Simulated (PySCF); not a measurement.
Geometry (Å), atoms numbered from 1 in this order:
```xyz
5

O     1.991   -0.235   -0.005
C     0.852   -0.043   -0.007
C    -0.440    0.183   -0.009
Cl   -1.548   -1.132   -0.011
H    -0.821    1.193   -0.006
```

One conformer, isolated molecule, non-relativistic Hamiltonian. PBE0-D3(BJ)/def2-TZVP structure; σ from GIAO-B97-2/pcSseg-2; PySCF 2.14.

Referencing at the same level of theory: 13C (σ = 185.38 ppm) and 1H (σ = 31.64 ppm) vs TMS; 17O (σ = 327.66 ppm) vs H2O; HCl for 35Cl (σ = 941.52 ppm).

| atoms | nucleus | count | δ (ppm) |
| --- | --- | --- | --- |
| Cl4 | 35Cl | 1 | ? |
| C3 | 13C | 1 | 40.8 |
| C2 | 13C | 1 | 214.4 |
| H5 | 1H | 1 | ? |
| O1 | 17O | 1 | 413.6 |

Estimate the values marked ?.

## Answers


- H5: 4.63 ppm, hydrogen on a terminal carbon of a ketene
- Cl4: -13 ppm, chlorine bonded to C

Carbons that carry Cl, above all several Cl atoms, come out too deshielded, partly because spin–orbit coupling is missing. Shifts are as computed. Against solution values, carbons near 30 ppm lie about +3 ppm off and those near 130 ppm about +7 ppm; carbons on Cl a further +5 ppm. Of 1211 compounds with measured shifts, 218 miss one by over three times the rms of a fit or turn the order of signals round; such compounds aren't used in these exercises. Unscaled 17O shifts of doubly bonded oxygen tend to come out too high, by tens of ppm or more. Experimental scales use liquid or dissolved standards, which lie at an offset from isolated H2O (liquid H2O: subtract about 36 ppm).

Run time: the B97-2/pcSseg-2 NMR shielding run behind this (5 atoms in its input) took 7.3 s of wall time on one thread of Arm Neoverse V1, with a peak memory of 0.68 GiB. The host was shared with other jobs.
